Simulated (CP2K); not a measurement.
# SiO2 (SMILES O=[Si]=O): PM3, part 2 of 2

CP2K 2026.2.

## Step 3: The distorted shape

qs.inp reads:

```
&FORCE_EVAL
   METHOD QS
   &DFT
      CHARGE 0
      MULTIPLICITY 1
      ! Quickstep
      &QS
         METHOD PM3
         EPS_DEFAULT 1.0E-10
         &SE
            &COULOMB
               CUTOFF [angstrom] 50
               RC_RANGE [angstrom] 0
            &END COULOMB
            &EXCHANGE
               CUTOFF [angstrom] 50
               RC_RANGE [angstrom] 0
            &END EXCHANGE
         &END SE
      &END QS
      &POISSON
         PERIODIC NONE
         POISSON_SOLVER ANALYTIC
      &END POISSON
      ! SCF settings
      &SCF
         SCF_GUESS ATOMIC
         EPS_SCF 1.0E-06
         MAX_SCF 40
         &OT ON
            MINIMIZER DIIS
            PRECONDITIONER FULL_ALL
         &END OT
         &OUTER_SCF
            EPS_SCF 1.0E-06
            MAX_SCF 10
         &END OUTER_SCF
      &END SCF
      ! extra output
      &PRINT
         &MOMENTS
            PERIODIC F
            REFERENCE COM
            MAX_MOMENT 1
         &END MOMENTS
         &MO_CUBES
            NLUMO 3
            NHOMO -1
            WRITE_CUBE F
         &END MO_CUBES
         &HIRSHFELD OFF
         &END HIRSHFELD
      &END PRINT
   &END DFT
   ! atoms, cell and kinds
   &SUBSYS
      ! vacuum box
      &CELL
         ABC [angstrom] 13.6 14.8 13.2
         PERIODIC NONE
      &END CELL
      &COORD
         O      0.907039     1.598457     0.674378
         Si    -0.000010     0.000000     0.000000
         O     -0.697730    -1.229610    -0.518760
      &END COORD
      &TOPOLOGY
         &CENTER_COORDINATES
         &END CENTER_COORDINATES
      &END TOPOLOGY
   &END SUBSYS
&END FORCE_EVAL

&GLOBAL
   PROJECT qs
   RUN_TYPE ENERGY
   PRINT_LEVEL MEDIUM
&END GLOBAL
```

Command:

```sh
$ OMP_NUM_THREADS=1 cp2k.psmp -i qs.inp -o qs.out
```

Output:

```text
CP2K| version string:                                       CP2K version 2026.2
 CP2K| Input file name                                                    qs.inp

 GLOBAL| Basis set file name                                           BASIS_SET
 GLOBAL| Potential file name                                           POTENTIAL
 GLOBAL| Coordinate file name                                      __STD_INPUT__
 GLOBAL| Method name                                                        CP2K
 GLOBAL| Project name                                                         qs
 GLOBAL| Run type                                                         ENERGY
 GLOBAL| FFT library                                                       FFTW3
 GLOBAL| Diagonalization library                                       ScaLAPACK
 GLOBAL| Global print level                                               MEDIUM
 GLOBAL| Total number of message passing processes                             1
 GLOBAL| Number of threads for this process                                    1
 GLOBAL| CPU model name                                                  UNKNOWN

 CELL| Volume [angstrom^3]:                                          2656.896000
 CELL| Vector a [angstrom]:      13.600     0.000     0.000   |a| =    13.600000
 CELL| Vector b [angstrom]:       0.000    14.800     0.000   |b| =    14.800000
 CELL| Vector c [angstrom]:       0.000     0.000    13.200   |c| =    13.200000
 CELL| Angle (b,c), alpha [degree]:                                    90.000000
 CELL| Angle (a,c), beta  [degree]:                                    90.000000
 CELL| Angle (a,b), gamma [degree]:                                    90.000000
 CELL| Numerically orthorhombic:                                             YES
 CELL| Periodicity                                                          NONE

 GENERATE|  Preliminary Number of Bonds generated:                             0
 GENERATE|  Achieved consistency in connectivity generation.

                                   2008 - 2015

 SEMIEMPIRICAL|                             Coulomb Integral cutoff/taper values
 SEMIEMPIRICAL| Cutoff [a.u.]                                             94.486
 SEMIEMPIRICAL| Taper  [a.u.]                                             94.486
 SEMIEMPIRICAL| Range  [a.u.]                                              0.000

 SEMIEMPIRICAL|                            Exchange Integral cutoff/taper values
 SEMIEMPIRICAL| Cutoff [a.u.]                                             94.486
 SEMIEMPIRICAL| Taper  [a.u.]                                             94.486
 SEMIEMPIRICAL| Range  [a.u.]                                              0.000

 ATOMIC KIND INFORMATION

  1. Atomic kind: O                                     Number of atoms:       2

     Orbital Basis Set                                             Oxygen_STO-6G

       Number of orbital shell sets:                                           2
       Number of orbital shells:                                               2
       Number of primitive Cartesian functions:                               12
       Number of Cartesian basis functions:                                    4
       Number of spherical basis functions:                                    4
       Norm type:                                                              2

     AE Potential information for                                         Oxygen
       Gaussian exponent of the core charge distribution:               3.753049
       Electronic configuration (s p d ...):                       2   4   0   0

  2. Atomic kind: Si                                    Number of atoms:       1

     Orbital Basis Set                                            Silicon_STO-6G

       Number of orbital shell sets:                                           2
       Number of orbital shells:                                               2
       Number of primitive Cartesian functions:                               12
       Number of Cartesian basis functions:                                    4
       Number of spherical basis functions:                                    4
       Norm type:                                                              2

     AE Potential information for                                        Silicon
       Gaussian exponent of the core charge distribution:               1.623245
       Electronic configuration (s p d ...):                       2   2   0   0

 MOLECULE KIND INFORMATION

 All atoms are their own molecule, skipping detailed information

 TOTAL NUMBERS AND MAXIMUM NUMBERS

  Total number of            - Atomic kinds:                                   2
                             - Atoms:                                          3
                             - Shell sets:                                     6
                             - Shells:                                         6
                             - Primitive Cartesian functions:                 36
                             - Cartesian basis functions:                     12
                             - Spherical basis functions:                     12

  Maximum angular momentum of the orbital basis functions:                     1

 MODULE QUICKSTEP: ATOMIC COORDINATES IN ANGSTROM

   Atom Kind Element         X             Y             Z       Z(eff)     Mass
      1    1 O     8      7.602384      8.814034      7.196569   6.0000  15.9994
      2    2 Si   14      6.695335      7.215577      6.522191   4.0000  28.0855
      3    1 O     8      5.997615      5.985966      6.003431   6.0000  15.9994

 SCF PARAMETERS         Density guess:                                    ATOMIC
                        --------------------------------------------------------
                        max_scf:                                              40
                        max_scf_history:                                       0
                        max_diis:                                              4
                        --------------------------------------------------------
                        eps_scf:                                        1.00E-06
                        eps_scf_history:                                0.00E+00
                        eps_diis:                                       0.00E+00
                        eps_eigval:                                     1.00E-05
                        --------------------------------------------------------
                        level_shift [a.u.]:                             0.000000
                        --------------------------------------------------------
                        Outer loop SCF in use
                        No variables optimised in outer loop
                        eps_scf                                         1.00E-06
                        max_scf                                               10
                        No outer loop optimization
                        step_size                                       5.00E-01

 PW_GRID| Information for grid number                                          1
 PW_GRID| Cutoff [a.u.]                                                      1.0
 PW_GRID| spherical cutoff:                                                   NO
 PW_GRID|   Bounds   1             -6       5                Points:          12
 PW_GRID|   Bounds   2             -7       7                Points:          15
 PW_GRID|   Bounds   3             -6       5                Points:          12
 PW_GRID| Volume element (a.u.^3)   8.301         Volume (a.u.^3)     17929.6232
 PW_GRID| Grid span                                                    FULLSPACE

 POISSON| Solver                                                        ANALYTIC
 POISSON| Periodicity                                                       NONE

 Extrapolation method: initial_guess

 Number of electrons:                                                         16
 Number of occupied orbitals:                                                  8
 Number of molecular orbitals:                                                 8

 Number of orbital functions:                                                 12
 Number of independent orbital functions:                                     12

 SCF WAVEFUNCTION OPTIMIZATION

  ----------------------------------- OT ---------------------------------------
  Minimizer      : DIIS                : direct inversion
                                         in the iterative subspace
                                         using   7 DIIS vectors
                                         safer DIIS on
  Preconditioner : FULL_ALL            : diagonalization, state selective
  Precond_solver : DEFAULT
  stepsize       :    0.15000000                  energy_gap     :    0.08000000
  eps_taylor     :   0.10000E-15                  max_taylor     :             4
  ----------------------------------- OT ---------------------------------------

  Step     Update method      Time    Convergence         Total energy    Change
  ------------------------------------------------------------------------------
     1 OT DIIS     0.15E+00    0.0     0.31444751       -22.4445272431 -2.24E+01
     2 OT DIIS     0.15E+00    0.0     0.21332096       -23.6024162236 -1.16E+00
     3 OT DIIS     0.15E+00    0.0     0.27136717       -23.7492174848 -1.47E-01
     4 OT DIIS     0.15E+00    0.0     0.07541064       -23.9352369259 -1.86E-01
     5 OT DIIS     0.15E+00    0.0     0.05950536       -23.9780228727 -4.28E-02
     6 OT DIIS     0.15E+00    0.0     0.05345070       -24.0119312060 -3.39E-02
     7 OT DIIS     0.15E+00    0.0     0.05584879       -24.0486382113 -3.67E-02
     8 OT DIIS     0.15E+00    0.0     0.05565340       -24.0494377944 -8.00E-04
     9 OT DIIS     0.15E+00    0.0     0.07860506       -24.0835284267 -3.41E-02
    10 OT DIIS     0.15E+00    0.0     0.04564542       -24.1383569308 -5.48E-02
    11 OT DIIS     0.15E+00    0.0     0.06800593       -24.1239943535  1.44E-02
    12 OT DIIS     0.15E+00    0.0     0.03780439       -24.1507493541 -2.68E-02
    13 OT DIIS     0.15E+00    0.0     0.04545309       -24.1510625511 -3.13E-04
    14 OT DIIS     0.15E+00    0.0     0.04017424       -24.1524585435 -1.40E-03
    15 OT DIIS     0.15E+00    0.0     0.01959222       -24.1529604403 -5.02E-04
    16 OT DIIS     0.15E+00    0.0     0.01755205       -24.1544164296 -1.46E-03
    17 OT DIIS     0.15E+00    0.0     0.00399508       -24.1569426111 -2.53E-03
    18 OT DIIS     0.15E+00    0.0     0.00245044       -24.1570353089 -9.27E-05
    19 OT DIIS     0.15E+00    0.0     0.00167071       -24.1571974852 -1.62E-04
    20 OT DIIS     0.15E+00    0.0     0.00064648       -24.1572172372 -1.98E-05
    21 OT DIIS     0.15E+00    0.0     0.00065892       -24.1572226894 -5.45E-06
    22 OT DIIS     0.15E+00    0.0     0.00041167       -24.1572245453 -1.86E-06
    23 OT DIIS     0.15E+00    0.0     0.00017624       -24.1572260352 -1.49E-06
    24 OT DIIS     0.15E+00    0.0     0.00012113       -24.1572265758 -5.41E-07
    25 OT DIIS     0.15E+00    0.0     0.00007605       -24.1572267724 -1.97E-07
    26 OT DIIS     0.15E+00    0.0     0.00004889       -24.1572268751 -1.03E-07
    27 OT DIIS     0.15E+00    0.0     0.00003926       -24.1572269193 -4.42E-08
    28 OT DIIS     0.15E+00    0.0     0.00003208       -24.1572269512 -3.19E-08
    29 OT DIIS     0.15E+00    0.0     0.00002258       -24.1572269798 -2.86E-08
    30 OT DIIS     0.15E+00    0.0     0.00002013       -24.1572269924 -1.26E-08
    31 OT DIIS     0.15E+00    0.0     0.00001484       -24.1572269979 -5.42E-09
    32 OT DIIS     0.15E+00    0.0     0.00000951       -24.1572270033 -5.43E-09
    33 OT DIIS     0.15E+00    0.0     0.00000608       -24.1572270050 -1.69E-09
    34 OT DIIS     0.15E+00    0.0     0.00000488       -24.1572270056 -5.81E-10
    35 OT DIIS     0.15E+00    0.0     0.00000349       -24.1572270062 -6.41E-10
    36 OT DIIS     0.15E+00    0.0     0.00000274       -24.1572270064 -2.20E-10
    37 OT DIIS     0.15E+00    0.0     0.00000203       -24.1572270066 -1.65E-10
    38 OT DIIS     0.15E+00    0.0     0.00000197       -24.1572270067 -8.95E-11
    39 OT DIIS     0.15E+00    0.0     0.00000142       -24.1572270067 -2.64E-11
    40 OT DIIS     0.15E+00    0.0     0.00000101       -24.1572270067 -2.35E-11

  Leaving inner SCF loop after reaching    40 steps.

  Core-core repulsion energy [eV]:                            425.22178841033605
  Core Hamiltonian energy [eV]:                             -1097.65671925443417
  Two-electron integral energy [eV]:                           30.16670770808215
  Electronic energy [eV]:                                   -1082.57336540039319

  Total energy [eV]:                                         -657.35157699005697

  Atomic reference energy [eV]:                               656.33830684563998
  Heat of formation [kcal/mol]:                               -23.36656648329315

  outer SCF iter =    1 RMS gradient =   0.10E-05 energy =        -24.1572270067

  ----------------------------------- OT ---------------------------------------
  Minimizer      : DIIS                : direct inversion
                                         in the iterative subspace
                                         using   7 DIIS vectors
                                         safer DIIS on
  Preconditioner : FULL_ALL            : diagonalization, state selective
  Precond_solver : DEFAULT
  stepsize       :    0.15000000                  energy_gap     :    0.08000000
  eps_taylor     :   0.10000E-15                  max_taylor     :             4
  ----------------------------------- OT ---------------------------------------

  Step     Update method      Time    Convergence         Total energy    Change
  ------------------------------------------------------------------------------
     1 OT DIIS     0.15E+00    0.0     0.00000110       -24.1572270067 -1.71E-11
     2 OT DIIS     0.15E+00    0.0     0.00000082       -24.1572270068 -1.51E-11

  *** SCF run converged in     2 steps ***

  Core-core repulsion energy [eV]:                            425.22178841033605
  Core Hamiltonian energy [eV]:                             -1097.65666036651214
  Two-electron integral energy [eV]:                           30.16658993048547
  Electronic energy [eV]:                                   -1082.57336540126971

  Total energy [eV]:                                         -657.35157699093349

  Atomic reference energy [eV]:                               656.33830684563998
  Heat of formation [kcal/mol]:                               -23.36656650350454

  outer SCF iter =    2 RMS gradient =   0.82E-06 energy =        -24.1572270068
  outer SCF loop converged in   2 iterations or   42 steps

 POPULATION ANALYSIS

  # Atom   Element   Kind        Atomic population                    Net charge
       1      O         1                 6.509129                     -0.509129
       3      O         1                 6.523683                     -0.523683
       2      Si        2                 2.967188                      1.032812
 # Total charge                          16.000000                      0.000000

 SE_DIPOLE| Dipole type                                             non-periodic
 SE_DIPOLE| Moment [a.u.]           0.40612559       0.71566249       0.30194076
 SE_DIPOLE| Moment [Debye]          1.03226819       1.81903242       0.76745679
 SE_DIPOLE| Derivative [a.u.]       0.00000000       0.00000000       0.00000000

 *** WARNING in qs_scf_post_se.F:140 :: Printing of MO cube files not ***
 *** implemented for Semi-Empirical method.                           ***

 ENERGY| Total FORCE_EVAL ( QS ) energy [hartree]            -24.157227006760685

 MEMORY| Estimated peak process memory [MiB]                                 139

 -------------------------------------------------------------------------------
 ----                             MULTIGRID INFO                            ----
 -------------------------------------------------------------------------------
 total grid count     :           600              cutoff [a.u.]            1.00

 -------------------------------------------------------------------------------
 -                                                                             -
 -                                T I M I N G                                  -
 -                                                                             -
 -------------------------------------------------------------------------------
 SUBROUTINE                       CALLS  ASD         SELF TIME        TOTAL TIME
                                MAXIMUM       AVERAGE  MAXIMUM  AVERAGE  MAXIMUM
 CP2K                                 1  1.0    0.003    0.003    0.314    0.314
 qs_energies                          1  2.0    0.000    0.000    0.308    0.308
 scf_env_do_scf                       1  3.0    0.000    0.000    0.306    0.306
 scf_env_do_scf_inner_loop           42  4.0    0.003    0.003    0.297    0.297
 qs_scf_new_mos                      42  5.0    0.000    0.000    0.272    0.272
 qs_scf_loop_do_ot                   42  6.0    0.000    0.000    0.271    0.271
 ot_scf_mini                         42  7.0    0.000    0.000    0.260    0.260
 dbcsr_multiply_generic             923 10.3    0.015    0.015    0.238    0.238
 ot_mini                             42  8.0    0.000    0.000    0.182    0.182
 qs_ot_get_derivative                42  9.0    0.000    0.000    0.142    0.142
 qs_ot_get_derivative_diag           39 10.0    0.000    0.000    0.105    0.105
 make_m2s                          1846 11.3    0.007    0.007    0.098    0.098
 multiply_cannon                    923 11.3    0.041    0.041    0.066    0.066
 qs_ot_get_p                         44  7.9    0.000    0.000    0.056    0.056
 make_images                       1846 12.3    0.019    0.019    0.052    0.052
 -------------------------------------------------------------------------------

 -------------------------------------------------------------------------------
```

It took 0.54 s on 1 thread of Arm Neoverse V1, shared host.

## Step 4: What came out

This closing draws on all 2 parts.

At PM3:

| quantity | value |
| --- | --- |
| first shape: total energy | -24.26139 Eh |
| first shape: dipole moment | 0.00 D |
| first shape: heat of formation | -88.7 kcal/mol |
| distorted shape: total energy | -24.15723 Eh |
| distorted shape: dipole moment | 2.23 D |
| distorted shape: heat of formation | -23.4 kcal/mol |
| energy change with the O1–Si2 bond stretched from 1.506 to 1.958 Å | 2.834 eV |

In words: With the O1–Si2 bond stretched from 1.506 to 1.958 Å the energy rises by 2.83 eV (273 kJ/mol). The first shape isn't relaxed at this level, so the change isn't measured from a minimum.
